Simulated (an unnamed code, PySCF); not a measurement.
Species: sum formula H₄SiNO, net charge 0, doublet state. It need not be the lowest isomer of its formula. 
Structure (B3LYP-D3(BJ)/def2-TZVP (unnamed code) minimum search):
```xyz
7

N      1.4594     0.0991    -0.1778
Si    -0.2381     0.1100    -0.3196
O     -1.1924    -0.3708     0.9490
H      1.9622     0.9023     0.1641
H      1.9871    -0.7506    -0.0554
H     -0.6255     1.4944    -0.6717
H     -0.6673    -0.9138    -1.3103
```
Charge 0, spin multiplicity 2.


Quantity: enthalpy of formation at 298 K (from the atomisation energy, B3LYP-D3(BJ)/def2-TZVP harmonic zero-point and thermal terms from PySCF, and the atoms' enthalpies of formation in the G2/97 table, which holds older values for B and Si; no spin-orbit terms, and no core term in the frozen-core levels), in kcal/mol. Cores are frozen in the correlated levels unless marked. Open shells are spin-unrestricted. Spin-orbit coupling is left out. No relativistic terms. The coupled-cluster limit lacks core correlation, which all-electron functionals hold. Basis-set limits of correlation are two-point, X^-3; Hartree-Fock from the larger set.

| level | program | enthalpy of formation at 298 K (kcal/mol) | minus last row |
|---|---|---|---|
| HF/cc-pV(Q+d)Z | unnamed code | 131.1 | 159.8 |
| BLYP-D4/def2-TZVPD | unnamed code + dftd4 | -33.2 | -4.5 |
| B3LYP-D4/def2-TZVPD | unnamed code + dftd4 | -31.2 | -2.5 |
| r2SCAN0-D4/def2-TZVPD | unnamed code + dftd4 | -17.5 | 11.2 |
| B2GP-PLYP-D4/def2-TZVPD | unnamed code + dftd4 | -18.7 | 10.0 |
| MP2/def2-TZVPP | unnamed code | -12.6 | 16.1 |
| CCSD/cc-pV(Q+d)Z | unnamed code | -13.8 | 14.9 |
| CCSD/def2-QZVPP | unnamed code | -13.8 | 14.9 |
| CCSD(T)/CBS(def2-TZVPP,def2-QZVPP) | unnamed code | -28.4 | 0.3 |
| CCSD(T)/CBS(cc-pV(T+d)Z,cc-pV(Q+d)Z) | unnamed code | -28.7 | 0.0 |
